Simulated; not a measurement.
Start from `C=C(C)C=O` and change one atom or group to get `C=C(C)CS`.

PBE0-D4/def2-TZVP geometries, multiplicity 1. Each molecule was computed in one conformer, which needn't be the lowest.

```
                                          property  `C=C(C)C=O`
               HOMO–LUMO gap (PBE/def2-TZVPP) / eV         3.16
size of the dipole moment (ωB97M-V/def2-TZVPP) / D         2.88
                LUMO energy (PBE0/def2-TZVPP) / eV        -1.70
                 HOMO energy (PBE/def2-TZVPP) / eV        -5.88
               HOMO energy (B3LYP/def2-TZVPP) / eV        -7.28
              HOMO–LUMO gap (PBE0/def2-TZVPP) / eV         5.82
```

What does the change do to each property? (Best estimate.)

The calculation gave: 
```
                                          property  `C=C(C)CS`  shift
               HOMO–LUMO gap (PBE/def2-TZVPP) / eV        4.59   1.43
size of the dipole moment (ωB97M-V/def2-TZVPP) / D        1.14  -1.74
                LUMO energy (PBE0/def2-TZVPP) / eV       -0.01   1.69
                 HOMO energy (PBE/def2-TZVPP) / eV       -5.62   0.26
               HOMO energy (B3LYP/def2-TZVPP) / eV       -6.62   0.66
              HOMO–LUMO gap (PBE0/def2-TZVPP) / eV        6.85   1.03
```

With PBE0 the HOMO rises by 0.66 eV and the LUMO rises by 1.69 eV, so the gap widens by about 1.03 eV. PBE moves the HOMO by 0.26 eV and ωB97M-V by 0.86 eV. Dipoles are sizes alone; their direction can turn.

B3LYP here is the variant with VWN-RPA as its local correlation; programs differ in this.

Positive LUMOs are unbound, so they and the gaps depend on the basis.

Wall-clock times of runs on species here (11 to 13 atoms): PBE0-D4/def2-TZVPP single point (2 runs), 2.2 to 2.8 s each; B97M-V/def2-TZVPP single point, 7.5 s; wB97M-V/def2-TZVPP single point (2 runs), 9 to 11 s each; PBE0-D4/def2-TZVP relaxation (2 runs), 20 to 23 s each; PBE0-D4/def2-TZVP vibrational analysis, 2 min. They ran on 4 threads of Arm Neoverse V1 or Arm Neoverse V2. The hosts were shared, so the times are rough. The program was a development build.
